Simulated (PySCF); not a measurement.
# CF2 (SMILES F[C]F) at wB97M-V/def2-TZVPP

What is the energy change on altering one bond length of CF2 at wB97M-V/def2-TZVPP? The job is set up through a Python script.

The calculation is run with PySCF 2.14.0.

2 further runs of the same task are left out: 2 set aside as unsound or not needed.

## 1. The molecule

CF2: 3 atoms, total charge 0, spin state singlet. SMILES: `F[C]F`. The coordinates come from a PBE0-D4/def2-TZVP relaxation.

Bond lengths: F1–C2 1.296 Å, C2–F3 1.296 Å. Angles: F1–C2–F3 104.7°.

## 2. A single-point energy at wB97M-V/def2-TZVPP

Input file mol.xyz:

```xyz
3
CF2
F      0.316310     0.971410     0.281600
C      0.382340    -0.318520     0.175150
F     -0.698640    -0.652890    -0.456750
```

Input file run.py:

```python
from pyscf import gto, dft

mol = gto.Mole()
mol.atom = 'mol.xyz'
mol.verbose = 3
mol.basis = 'def2-tzvpp'
mol.max_memory = 1860
mol.build()

mf = dft.RKS(mol)
mf.xc = 'wb97m-v'
mf.grids.level = 5
mf.nlcgrids.level = 1
mf.conv_tol = 1e-10
mf.kernel()
if not mf.converged:
    mf = mf.newton().run(mf.mo_coeff, mf.mo_occ)

e_tot = mf.e_tot
print('E(%s) = %.9f' % ('WB97M-V', e_tot))
```

Started as:

```sh
$ OMP_NUM_THREADS=1 python run.py
```

Log:

```text
converged SCF energy = -237.753919771665
E(WB97M-V) = -237.753919772
```

Run time: 82 s. Hardware: 1 thread of Intel Xeon at 2.50GHz (Skylake/Cascade Lake), shared host; peak memory 0.49 GiB.

## 3. The distorted shape, same level

Input file job.py:

```python
from pyscf import gto, dft

molecule = gto.M(
    atom=[
    ('F', (0.856799, 1.138595, 0.597549)),
    ('C', (0.922829, -0.151335, 0.491099)),
    ('F', (-0.698640, -0.652890, -0.456750)),
],
    verbose=3,
    spin=0,
    basis='def2-tzvpp',
    max_memory=1860,
)

calc0 = dft.RKS(molecule)
calc0.xc = 'wb97m-v'
calc0.nlcgrids.level = 1
calc0.conv_tol = 1e-10
calc0.grids.level = 5
calc0.kernel()
if not calc0.converged:
    calc0 = calc0.newton().run(calc0.mo_coeff, calc0.mo_occ)

e_final = calc0.e_tot
print('E = %.10f Eh' % e_final)
```

Started as:

```sh
$ OMP_NUM_THREADS=1 python job.py
```

Log:

```text
converged SCF energy = -237.657712830209
E = -237.6577128302 Eh
```

Run time: 1.7 min. Hardware: 1 thread of Intel Xeon at 2.50GHz (Skylake/Cascade Lake), shared host; peak memory 0.49 GiB.

## 4. Outcome

At wB97M-V/def2-TZVPP:

| quantity | value |
| --- | --- |
| first shape: total energy | -237.75392 Eh |
| first shape: dipole moment | 0.65 D |
| first shape: HOMO energy | -11.26 eV |
| first shape: LUMO energy | 0.26 eV |
| first shape: HOMO–LUMO gap | 11.52 eV |
| distorted shape: total energy | -237.65771 Eh |
| distorted shape: dipole moment | 3.71 D |
| distorted shape: HOMO energy | -12.05 eV |
| distorted shape: LUMO energy | -2.07 eV |
| distorted shape: HOMO–LUMO gap | 9.98 eV |
| energy change with the C2–F3 bond stretched from 1.296 to 1.944 Å | 2.618 eV |

With the C2–F3 bond stretched from 1.296 to 1.944 Å the energy rises by 2.62 eV (60 kcal/mol). The first shape isn't relaxed at this level, so the change isn't measured from a minimum. Mulliken charges (first shape) run from -0.08 on F1 to +0.15 on C2. Mulliken charges (distorted shape) run from -0.42 on F3 to +0.40 on C2.
